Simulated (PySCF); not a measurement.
# C₄H₆N₂: a tour of settings, part 2 of 2

PySCF 2.14.0. Atoms count from 0. Earlier steps stand in the parts before.

## Step 4: Shielding tensors: PBE0/Sadlej pVTZ

Job settings and geometry (Å):

```
{"job": {"kind": "nmr", "xc": "PBE0", "basis": "Sadlej pVTZ", "pop": false}, "charge": 0, "multiplicity": 1}
C      1.483218     0.114756    -0.075022
C      0.082177     0.471570    -0.446326
N     -0.154214     1.573116    -0.990746
C     -0.963470    -0.591029    -0.105354
C     -1.069863    -0.724668     1.323363
N     -1.137376    -0.809714     2.461335
H      1.805828    -0.766530    -0.628157
H      2.145009     0.944632    -0.303067
H      1.537461    -0.117240     0.988002
H     -1.124726     1.776216    -1.217168
H     -0.659790    -1.554695    -0.524100
H     -1.943055    -0.317099    -0.508788
```

Method: GIAO PBE0/Sadlej pVTZ NMR shielding, non-relativistic, gas phase.

What it wrote:

```text
coarse grid: 10192 points
cycle   1  E = -265.1495734888  dE =  8.092e-01  |g| = 5.793e-01  |ddm| = 2.951e+01
cycle   2  E = -264.9047971986  dE =  2.448e-01  |g| = 1.208e+00  |ddm| = 4.155e+00
cycle   3  E = -265.2278524063  dE = -3.231e-01  |g| = 1.437e-01  |ddm| = 2.195e+00
cycle   4  E = -265.2322680173  dE = -4.416e-03  |g| = 5.348e-02  |ddm| = 8.053e-01
cycle   5  E = -265.2327357188  dE = -4.677e-04  |g| = 2.807e-02  |ddm| = 1.401e-01
cycle   6  E = -265.2329133874  dE = -1.777e-04  |g| = 3.205e-03  |ddm| = 8.908e-02
cycle   7  E = -265.2329157196  dE = -2.332e-06  |g| = 1.070e-03  |ddm| = 2.741e-02
final grid: 99048 points
cycle   8  E = -265.2440229471  dE = -2.940e-05  |g| = 6.183e-03  |ddm| = 3.815e-01
cycle   9  E = -265.2440217807  dE =  1.166e-06  |g| = 6.613e-03  |ddm| = 9.572e-02
cycle  10  E = -265.2440329952  dE = -1.121e-05  |g| = 9.396e-04  |ddm| = 3.689e-02
cycle  11  E = -265.2440331625  dE = -1.673e-07  |g| = 3.734e-04  |ddm| = 3.218e-03
cycle  12  E = -265.2440331910  dE = -2.846e-08  |g| = 9.516e-05  |ddm| = 1.429e-03
cycle  13  E = -265.2440331932  dE = -2.207e-09  |g| = 1.983e-05  |ddm| = 5.930e-04
cycle  14  E = -265.2440331933  dE = -7.566e-11  |g| = 7.088e-06  |ddm| = 1.531e-04
converged SCF energy = -265.2440331933

GIAO shielding tensors (ppm)
atom      isotropic    diamagn.    paramagn.     s11        s22        s33       span
  0 C      176.124     191.366     -15.242    154.163    161.298    212.911     58.749
  1 C       26.753     271.398    -244.645    -68.911     15.488    133.681    202.592
  2 N      -68.362     298.758    -367.119   -342.845    -54.633    192.394    535.239
  3 C      165.706     215.188     -49.482    142.787    159.691    194.641     51.854
  4 C       90.728     295.942    -205.214    -13.575     -1.926    287.685    301.260
  5 N      -29.000     328.535    -357.534   -190.402   -180.520    283.923    474.324
  6 H       29.934      28.145       1.789     26.909     28.743     34.150      7.241
  7 H       29.556      21.731       7.825     26.309     28.144     34.214      7.905
  8 H       29.001      31.921      -2.920     25.383     29.426     32.195      6.813
  9 H       21.885      40.997     -19.112     14.067     25.048     26.540     12.473
 10 H       28.537      28.774      -0.237     26.589     27.188     31.834      5.245
 11 H       28.992      24.582       4.410     25.711     28.358     32.905      7.194
```

Wall time 22 s (1 thread of Arm Neoverse V1, shared host); peak memory 0.78 GiB.

In short: δ C1 170.6, C4 106.6, C3 31.7, C0 21.2, H9 10.20, H10 3.32 ppm (means over like atoms).

## Step 5: TDDFT and polarisability: revPBE/def2-SVPD

The job, as its differences from that of step 4:

```diff
@@ -1,2 +1,2 @@
-{"job": {"kind": "nmr", "xc": "PBE0", "basis": "Sadlej pVTZ", "pop": false}, "charge": 0, "multiplicity": 1}
+{"job": {"kind": "uv", "xc": "revPBE", "basis": "def2-SVPD", "nstates": 25, "ntriplets": 5, "tda": false}, "charge": 0, "multiplicity": 1}
 C      1.483218     0.114756    -0.075022
```

Method: TDDFT revPBE/def2-SVPD, vertical, gas phase, core orbitals frozen in the response.

What it wrote:

```text
coarse grid: 10192 points
cycle   1  E = -265.1238854599  dE =  6.101e-01  |g| = 6.201e-01  |ddm| = 5.549e+00
cycle   2  E = -264.6699378346  dE =  4.539e-01  |g| = 1.513e+00  |ddm| = 6.415e+00
cycle   3  E = -265.1882010014  dE = -5.183e-01  |g| = 3.598e-01  |ddm| = 4.900e+00
cycle   4  E = -265.2190948223  dE = -3.089e-02  |g| = 6.546e-02  |ddm| = 5.580e-01
cycle   5  E = -265.2192692477  dE = -1.744e-04  |g| = 5.922e-02  |ddm| = 2.676e-01
cycle   6  E = -265.2200794950  dE = -8.102e-04  |g| = 1.039e-02  |ddm| = 1.442e-01
cycle   7  E = -265.2201052878  dE = -2.579e-05  |g| = 2.297e-03  |ddm| = 2.034e-02
cycle   8  E = -265.2201066232  dE = -1.335e-06  |g| = 4.808e-04  |ddm| = 6.980e-03
final grid: 99048 points
cycle   9  E = -265.2534418573  dE = -3.441e-05  |g| = 1.048e-02  |ddm| = 1.381e-01
cycle  10  E = -265.2534112493  dE =  3.061e-05  |g| = 1.532e-02  |ddm| = 7.773e-02
cycle  11  E = -265.2534675611  dE = -5.631e-05  |g| = 3.654e-03  |ddm| = 5.277e-02
cycle  12  E = -265.2534705475  dE = -2.986e-06  |g| = 6.941e-04  |ddm| = 6.688e-03
cycle  13  E = -265.2534706484  dE = -1.009e-07  |g| = 2.752e-04  |ddm| = 1.587e-03
cycle  14  E = -265.2534706629  dE = -1.447e-08  |g| = 1.191e-04  |ddm| = 8.541e-04
cycle  15  E = -265.2534706662  dE = -3.265e-09  |g| = 2.000e-05  |ddm| = 2.099e-04
cycle  16  E = -265.2534706662  dE = -8.885e-11  |g| = 6.022e-06  |ddm| = 4.496e-05
converged SCF energy = -265.2534706662

Static polarisability (au): isotropic 60.343, principal 50.125 58.186 72.719

Singlet excitations
state   eV       nm        f      main configurations
  1   4.9638    249.8   0.00315   H->L 0.99
  2   5.9029    210.0   0.01211   H->L+1 0.80, H->L+2 0.18
  3   5.9549    208.2   0.00577   H->L+2 0.81, H->L+1 0.18
  4   6.4653    191.8   0.05492   H->L+3 0.93
  5   6.6511    186.4   0.00282   H-2->L 0.97
  6   6.9023    179.6   0.00265   H-3->L 0.78, H-4->L 0.15
  7   7.0093    176.9   0.02843   H-4->L 0.52, H->L+4 0.18, H-3->L 0.15
  8   7.1224    174.1   0.00464   H->L+4 0.72, H-4->L 0.20
  9   7.3815    168.0   0.04037   H->L+5 0.34, H-1->L+1 0.29, H-1->L 0.22
 10   7.4635    166.1   0.03293   H->L+5 0.63, H-1->L+1 0.27
 11   7.7088    160.8   0.00387   H-1->L+2 0.93
 12   7.7640    159.7   0.00137   H->L+6 0.95
 13   7.8564    157.8   0.00127   H-2->L+1 0.97
 14   7.9472    156.0   0.05061   H-1->L+3 0.43, H-1->L+1 0.22, H-1->L 0.15
 15   8.0570    153.9   0.00397   H-5->L 0.74, H-3->L+1 0.23
 16   8.0767    153.5   0.01252   H-3->L+1 0.64, H-5->L 0.24, H-2->L+2 0.09
 17   8.1507    152.1   0.00985   H->L+7 0.85, H-1->L+3 0.12
 18   8.1921    151.3   0.00111   H-3->L+2 0.70, H-2->L+3 0.15
 19   8.2134    151.0   0.00306   H-4->L+1 0.83
 20   8.3220    149.0   0.01155   H->L+8 0.97
 21   8.3932    147.7   0.01672   H-2->L+2 0.30, H-3->L+3 0.23, H-2->L+3 0.19
 22   8.4394    146.9   0.05889   H-2->L+3 0.53, H-1->L+3 0.11, H-3->L+2 0.10
 23   8.4997    145.9   0.18723   H-1->L+3 0.17, H-1->L 0.14, H-2->L+2 0.14
 24   8.6736    142.9   0.00107   H-6->L 0.96
 25   8.7371    141.9   0.01626   H-4->L+2 0.68

Triplet excitations (Tamm-Dancoff, eV): 4.2256 5.3303 5.6989 5.8701 6.1863
```

Wall time 31 s (1 thread of Arm Neoverse V1, shared host).

Key values: HOMO -6.34 eV, LUMO -1.71 eV; lowest singlet 4.96 eV.

## Step 6: Shielding tensors: B3LYP/pcSseg-1

The job, as its differences from that of step 5:

```diff
@@ -1,2 +1,2 @@
-{"job": {"kind": "uv", "xc": "revPBE", "basis": "def2-SVPD", "nstates": 25, "ntriplets": 5, "tda": false}, "charge": 0, "multiplicity": 1}
+{"job": {"kind": "nmr", "xc": "B3LYP", "basis": "pcSseg-1", "pop": true, "scf": {"guess": "vsap"}}, "charge": 0, "multiplicity": 1}
 C      1.483218     0.114756    -0.075022
```

Method: GIAO B3LYP/pcSseg-1 NMR shielding, non-relativistic, gas phase.

What it wrote:

```text
final grid: 99048 points
cycle   1  E = -263.1724998725  dE =  1.233e+00  |g| = 2.906e+00  |ddm| = 5.093e+00
cycle   2  E = -253.4180453126  dE =  9.754e+00  |g| = 6.326e+00  |ddm| = 8.734e+00
cycle   3  E = -265.1738381524  dE = -1.176e+01  |g| = 1.188e+00  |ddm| = 7.247e+00
cycle   4  E = -265.3465402041  dE = -1.727e-01  |g| = 8.025e-01  |ddm| = 1.622e+00
cycle   5  E = -265.4782484424  dE = -1.317e-01  |g| = 1.601e-01  |ddm| = 8.533e-01
cycle   6  E = -265.4849829430  dE = -6.735e-03  |g| = 2.972e-02  |ddm| = 1.970e-01
cycle   7  E = -265.4851210357  dE = -1.381e-04  |g| = 1.587e-02  |ddm| = 2.213e-02
cycle   8  E = -265.4851638580  dE = -4.282e-05  |g| = 7.377e-03  |ddm| = 1.440e-02
cycle   9  E = -265.4851753126  dE = -1.145e-05  |g| = 1.910e-03  |ddm| = 6.865e-03
cycle  10  E = -265.4851760563  dE = -7.437e-07  |g| = 4.465e-04  |ddm| = 1.485e-03
cycle  11  E = -265.4851761051  dE = -4.877e-08  |g| = 7.504e-05  |ddm| = 4.688e-04
cycle  12  E = -265.4851761064  dE = -1.304e-09  |g| = 1.382e-05  |ddm| = 9.300e-05
cycle  13  E = -265.4851761064  dE = -3.809e-11  |g| = 4.308e-06  |ddm| = 1.491e-05
converged SCF energy = -265.4851761064

GIAO shielding tensors (ppm)
atom      isotropic    diamagn.    paramagn.     s11        s22        s33       span
  0 C      154.098     249.146     -95.048    133.537    144.481    184.275     50.739
  1 C       10.546     253.515    -242.969    -97.488      8.060    121.065    218.553
  2 N      -97.357     321.114    -418.471   -400.594    -76.886    185.409    586.002
  3 C      149.001     251.285    -102.284    126.456    144.592    175.954     49.499
  4 C       63.625     261.342    -197.717    -52.228    -48.166    291.270    343.499
  5 N      -42.655     341.173    -383.828   -212.772   -201.137    285.945    498.717
  6 H       29.886      29.861       0.025     26.804     28.771     34.083      7.280
  7 H       29.582      29.515       0.067     26.292     27.720     34.734      8.441
  8 H       29.028      30.776      -1.748     25.306     29.691     32.086      6.780
  9 H       21.313      33.198     -11.885     12.808     25.007     26.125     13.318
 10 H       28.660      29.527      -0.867     26.638     27.220     32.122      5.484
 11 H       29.292      29.788      -0.496     25.797     28.523     33.556      7.759
```

Wall time 14 s (1 thread of Arm Neoverse V1, shared host).

In short: δ C1 171.4, C4 118.3, C3 32.9, C0 27.8, H9 10.51, H10 2.85 ppm (means over like atoms).

## Step 7: Run by run: NMR shifts

Shifts (ppm) of some atoms, chosen among heavy atoms and hydrogens apart, means over like atoms, with basis size and wall time:

```
             run     C1     C4    C0     H9   H10     N2     N5  functions  time
   PBE0/pcSseg-1  170.1  119.9  27.6  10.66  2.88  360.3  307.0        132  14 s
PBE0/Sadlej pVTZ  170.6  106.6  21.2  10.20  3.32  340.9  301.5        198  22 s
  B3LYP/pcSseg-1  171.4  118.3  27.8  10.51  2.85  363.2  308.5        132  14 s
```

## Step 8: Run by run: electronic excitations

Excitations and ground-state properties, with basis size and wall time:

```
             run  lowest singlet (eV)  brightest (eV)      f  gap (eV)  α (Å³)  μ (D)  functions  time
  PBE0/def2-SVPD                 5.27            7.72  0.059      7.20    8.63   3.35        168  20 s
revPBE/def2-SVPD                 4.96            8.50  0.187      4.63    8.94   3.28        168  31 s
```

## Step 9: What came out

What follows sums up all 2 parts.

```
                                                              quantity                         value
                                13C shifts against TMS (PBE0/pcSseg-1)  170.1, 119.9, 32.6, 27.6 ppm
1H shifts against TMS (PBE0/pcSseg-1, means over atoms taken as alike)         10.66, 2.88, 2.35 ppm
                                15N shifts against NH3 (PBE0/pcSseg-1)              360.3, 307.0 ppm
                                 surface potential, least and greatest            -1.68 V and 1.79 V
                                       lowest singlet (PBE0/def2-SVPD)   5.27 eV (235 nm), f = 0.001
                              brightest single state of those computed   state 5, 7.72 eV, f = 0.059
                                                        lowest triplet                       4.45 eV
                                              range of the shift of N2            340.9 to 363.2 ppm
                                           range of the lowest singlet               4.96 to 5.27 eV
```

What this shows: Single values in the summary come from the first run of each kind that ended normally (PBE0/pcSseg-1; PBE0/def2-SVPD), which need not be the best level. At PBE0/pcSseg-1: The widest tensor belongs to N2: span 588 ppm, with a paramagnetic part of -414 ppm. At PBE0/pcSseg-1, counted by nearest atom on the grid, the HOMO lies on N2 61 %; H9 10 %, the LUMO on C1 33 %; N2 29 %. The lowest singlet, at 5.27 eV, is HOMO→LUMO 0.95 and is weak; of the 6 states computed, the strongest absorption comes from state 5 at 7.72 eV (the last state computed is bright too, and its partners may lie past the list). The lowest triplet lies 0.83 eV below the lowest singlet (triplets in Tamm-Dancoff, singlets in full TDDFT). In ppm, N2 moves most: its shift spreads over 22.3 ppm, from 340.9 (PBE0/Sadlej pVTZ) to 363.2 (B3LYP/pcSseg-1). The lowest singlet runs from 4.96 eV (revPBE/def2-SVPD) to 5.27 eV (PBE0/def2-SVPD), while the orbital gap spans 4.63 to 7.20 eV: the excitation energy moves far less from run to run than the orbital gap does. The lowest state need not be the same one in every run. The runs solved for a few states only, so the brightest column depends on that window.
